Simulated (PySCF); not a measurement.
**Mass spectrum arithmetic for `F/C=C/C1CC1`**

Species: `F/C=C/C1CC1`.

Calculated from isotope tables alone.

Problem. Molar mass and exact mass?

Solution. For C5H7F, with standard atomic weights, 1 × 18.998 + 5 × 12.011 + 7 × 1.008 = 86.109 g/mol. From the most abundant isotopes (19F, 12C, 1H), 1 × 18.998403 + 5 × 12.000000 + 7 × 1.007825 = 86.0532 u.

Problem. What cluster does the molecular ion M+• show when like nominal masses merge?

Solution. 
```json
{"nominal mass": "86", "m/z (centroid)": "86.0526", "relative intensity": "100.0"}
{"nominal mass": "87", "m/z (centroid)": "87.0560", "relative intensity": "5.5"}
{"nominal mass": "88", "m/z (centroid)": "88.0594", "relative intensity": "0.1"}
```

Cut off at 0.1 %. One electron mass, 0.00055 u, is taken off. Abundances used (%; other tables differ somewhat): 12C 98.93, 13C 1.07; 1H 99.9885, 2H 0.0115.

Problem. Find the degree of unsaturation and check the nitrogen rule.

Solution. (2 × 5 + 2 + 0 − 8)/2 = 2; the structure has 1 ring and 1 π bond. The nominal mass 86 is even, with 0 nitrogens, as the rule says.

Problem. Resolve the fine structure: one atom at a time replaced by a minor isotope.

Solution. Intensity in % of the monoisotopic species:

```csv
isotope,mass shift (u),m/z,intensity (%)
13C,+1.00335,87.0560,5.41
2H,+1.00628,87.0589,0.08
```

Species under 0.02 % are left out.

Problem. What share of all molecules is the monoisotopic species?

Solution. 1 × 0.9893^5 × 0.999885^7 = 94.69 %.

Cost: the PBE0-D3(BJ)/def2-SVP geometry optimisation behind this (13 atoms in its input) needed 48 s of wall time on one thread of Arm Neoverse V1, with a peak memory of 0.52 GiB. The host was shared with other jobs, which can slow a run.
